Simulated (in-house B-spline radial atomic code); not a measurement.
Functionals against NIST's ionisation energies down a group: Be to Ra

Ionisation energies as differences of self-consistent total energies from an all-electron radial atomic-structure program (B-spline basis): all electrons, radial basis limit, scalar-relativistic (one-electron X2C), spin-polarised at highest spin, spherical densities; exact exchange is averaged over the determinants of each configuration. No spin-orbit coupling, Breit or QED terms. NIST's values run from ground level to ground level, so in open shells the differences also hold multiplet and fine-structure energies that spherical high-spin averages miss. Columns give computed minus NIST, in eV; a star marks a semi-empirical value. Species are left out where the tabulated value is theory, is uncertain by more than 0.12 eV, or (13 ions, such as In⁴⁺, Te⁴⁺ and Bi⁴⁺) lies off its series for all methods alike, which flatters the means a little.

| species | shell | NIST (eV) | Hartree-Fock | RPBE | LC-wPBE | BHandHLYP | B97-1 |
| --- | --- | --- | --- | --- | --- | --- | --- |
| Be | 2s | 9.32 | -1.28 | -0.25 | -0.30 | -0.36 | -0.30 |
| Mg | 3s | 7.65 | -1.03 | -0.01 | -0.17 | -0.09 | +0.08 |
| Ca | 4s | 6.11 | -0.98 | -0.04 | -0.26 | -0.13 | +0.09 |
| Sr | 5s | 5.69 | -0.95 | -0.03 | -0.26 | -0.13 | +0.12 |
| Ba | 6s | 5.21 | -0.94 | -0.05 | -0.29 | -0.17 | +0.10 |
| Ra | 7s | 5.28 | -0.95 | -0.06 | -0.29 | -0.16 | +0.11 |

(1) How do the methods rank, and which species is hardest?

Answers

(1) Mean absolute (signed) differences: RPBE 0.07 (-0.07) eV; B97-1 0.13 (+0.03) eV; BHandHLYP 0.17 (-0.17) eV; LC-wPBE 0.26 (-0.26) eV; Hartree-Fock 1.02 (-1.02) eV. For Be, which loses a 2s electron, the nearest method is off by -0.25 eV, the largest such miss. Hartree-Fock comes too low mainly by the correlation energy of the removed electron.

Cost: 30 timed runs behind this needed 0.12 to 11 s of wall time each (median 0.4 s), on one thread (processor not recorded).
